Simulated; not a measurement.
Reaction (formal exchange of groups at a C–C bond): `OCC#CS` + `C#CN` → `NC#CCO` + `C#CS`

Calculated with an electronic-structure code (gas phase, PBE0-D4/def2-TZVP geometries, no zero-point term in ΔE). CCSD(T)/CBS is the MP2 limit (def2-TZVPP, def2-QZVPP) plus CCSD(T) − MP2 in def2-TZVPP, frozen cores. This one scheme is used for every species. Functionals use def2-TZVPP. B3LYP here is the variant with VWN-RPA as its local correlation; programs differ in this. Each species was taken in one conformer, which may not be the lowest.

Q: Is it downhill or uphill in electronic energy at CCSD(T)/CBS, and by how much? (An estimate is asked.)

A: Computed: Nearly level: ΔE = +2.0 kJ/mol.

Q: What do these levels give: r2SCAN0-D4, B3LYP, CAM-B3LYP, LC-ωPBE, MP2/def2-TZVPP, HF/CBS(def2)? (Best estimate.)

A: Computed: r2SCAN0-D4 2.9, B3LYP 2.2, CAM-B3LYP 2.0, LC-ωPBE 2.1, MP2/def2-TZVPP 2.5, HF/CBS(def2) 2.9 kJ/mol.

Largest T1 diagnostic among the species: 0.013.

Leaving LDA and LC-ωPBE aside and taking each functional with its dispersion term where it has one, the values, not all of them listed here, spread over 1.1 kJ/mol, from ωB97M-V to B97M-V.

Wall times of runs on species here (5 to 10 atoms): PBE0-D4/def2-TZVPP single point (4 runs), 0.6 to 3.8 s each; CCSD(T)/def2-QZVPP single point (2 runs), 2.2 to 2.9 min each. They ran on 2 threads of Arm Neoverse V1 (where recorded). Some hosts were shared, so the times are rough. The program was a development build.
